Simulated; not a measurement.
Input for the program: R-SVWN5/def2-TZVPPD on NH3 (SMILES N). Files ending in .json are basis or fitting sets from the Basis Set Exchange.

Input:
```yaml
crystal:
  periodic: [false, false, false]
  atoms:
    - {symbol: N, position_ang: [0.29598717, 0.12897206, 0.48378762]}
    - {symbol: H, position_ang: [0.13375224, 0.82385738, 1.20355977]}
    - {symbol: H, position_ang: [0.96485550, 0.52019505, -0.16961120]}
    - {symbol: H, position_ang: [-0.57747096, 0.00290596, -0.01482641]}
basis:
  gaussian:
    orbitals: def2-TZVPPD.json
hamiltonian:
  xc: {name: SVWN5}
scf: {lower_state_search: off}
```

Output:

```
WARN dft: RAYON_NUM_THREADS=2 ignored (pool sized by the plan → 2); use --threads N
Functional definition: SVWN5
these checks for a lower state are left out or cut short: stability, starts, cluster_reference, orbital_swaps, neighbouring_geometries, increment
integrals: 0.01 GiB planned
356 factors; their error is unknown
mean field: 0.15 GiB planned
mean field evaluation 1: about -1518.0396 eV, gradient 6.9e1 eV
mean field evaluation 2: about -1490.2061 eV, gradient 1.2e2 eV
mean field evaluation 4: about -1526.7066 eV, gradient 1.8e0 eV
mean field evaluation 8: about -1526.7077 eV, gradient 2.7e-2 eV
mean field -1526.70766515 eV, -56.1054718546 hartree, gradient 7.5e-7 eV, S^2 0.000000; 0 other end points of the search recorded, 0 dependent functions left out
reference -1526.70769056 eV, -56.1054727886 hartree; 5, 5 occupied and 83, 83 virtual orbitals, 356 factors
Total energy: -1526.70769056 eV, -56.1054727886 hartree
Checks for a lower state left out: stability, starts, cluster_reference, orbital_swaps, neighbouring_geometries, increment
```

The calculation finished and met its thresholds.

Cost: around 0.28 core-seconds (rough).
